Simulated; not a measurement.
Program: an electronic-structure code.

Input file:

```yaml
crystal:
  periodic: [false, false, false]
  atoms:
    - { symbol: B, position_ang: [0.00809, -0.106195, -0.238191] }
    - { symbol: F, position_ang: [-0.010549, -0.388205, 1.069137] }
    - { symbol: H, position_ang: [1.013294, 0.271845, -0.750249] }
    - { symbol: O, position_ang: [-1.109223, -0.248758, -0.983949] }
    - { symbol: H, position_ang: [-1.861262, -0.562556, -0.455682] }
    - { symbol: H, position_ang: [0.038249, 0.187168, 3.922435] }
magnetization:
  spin_polarized: true
  initial_magnetization: 1
basis:
  gaussian: { orbitals: "6-31G*" }
hamiltonian:
  xc: b3lyp
neb:
  order_check: false
  images: 0
  f_tol: 0.05
  max_iterations: 8
  final_atoms:
    - { symbol: B, position_ang: [0.02717128, -0.36876359, -0.31224592] }
    - { symbol: F, position_ang: [-0.19737263, -0.5036485, 2.35184252] }
    - { symbol: H, position_ang: [0.8371111, 0.45426112, 0.03906873] }
    - { symbol: O, position_ang: [-1.19332563, 0.04780102, -0.68305581] }
    - { symbol: H, position_ang: [-1.77804693, -0.67317821, -0.96172863] }
    - { symbol: H, position_ang: [0.3830618, 0.19682715, 2.12962011] }
  initial_path:
    images:
      - { positions_ang: [[0.00809, -0.106195, -0.238191], [-0.010549, -0.388205, 1.069137], [1.013294, 0.271845, -0.750249], [-1.109223, -0.248758, -0.983949], [-1.861262, -0.562556, -0.455682], [0.038249, 0.187168, 3.922435]] }
      - { positions_ang: [[0.00534439, -0.06864059, -0.15810042], [-0.00720963, -0.2638918, 1.23673475], [1.01902836, 0.18674054, -0.69769427], [-1.14650613, -0.16115102, -0.89035947], [-1.81728088, -0.65381881, -0.47264071], [0.02522288, 0.11406068, 3.54556111]] }
      - { positions_ang: [[0.00259879, -0.03108619, -0.07800983], [-0.00387026, -0.1395786, 1.40433251], [1.02476272, 0.10163607, -0.64513954], [-1.18378926, -0.07354404, -0.79676993], [-1.77329975, -0.74508161, -0.48959942], [0.01219677, 0.04095337, 3.16868722]] }
      - { positions_ang: [[-0.00014682, 0.00646822, 0.00208075], [-0.00053089, -0.0152654, 1.57193026], [1.03049708, 0.01653161, -0.59258481], [-1.22107239, 0.01406294, -0.7031804], [-1.72931863, -0.83634442, -0.50655813], [-0.00082935, -0.03215395, 2.79181333]] }
      - { positions_ang: [[0.00895921, -0.11860905, -0.10269481], [-0.06614481, -0.17805977, 1.83190102], [0.96603508, 0.16244145, -0.38203363], [-1.21182347, 0.02530897, -0.6964722], [-1.74556139, -0.78195568, -0.65828163], [0.12713437, 0.04417309, 2.57108225]] }
      - { positions_ang: [[0.01806525, -0.24368632, -0.20747036], [-0.13175872, -0.34085413, 2.09187177], [0.90157309, 0.30835128, -0.17148245], [-1.20257455, 0.036555, -0.68976401], [-1.76180416, -0.72756695, -0.81000513], [0.25509809, 0.12050012, 2.35035118]] }
      - { positions_ang: [[0.02717128, -0.36876359, -0.31224592], [-0.19737263, -0.5036485, 2.35184252], [0.8371111, 0.45426112, 0.03906873], [-1.19332563, 0.04780102, -0.68305581], [-1.77804693, -0.67317821, -0.96172863], [0.3830618, 0.19682715, 2.12962011]] }
```

Command:

```bash
$ dft run input.yaml --threads 1 --pin off --max-ram 2048MiB --backend cpu --events-out ev --progress --plain --runs-dir out
```

Question: What does the program answer?

Answer: The input was rejected before any iteration.

```
Error: 2 input errors — fix all and re-run
  1. invalid value for `neb.images`: must be ≥ 1; got 0
  2. invalid value for `neb.initial_path`: its number of entries is 7 where neb.images is 0 — a listed band holds both endpoints and every movable image in path order, neb.images + 2 = 2 entries, and is never re-spaced: set neb.images to 5, or list 2 entries
```

The B3LYP/6-31G* path search behind this (6 atoms in its input) lasted 0.02 s of wall time on one thread of Arm Neoverse V2. The host was shared with other jobs. The program was a development build.
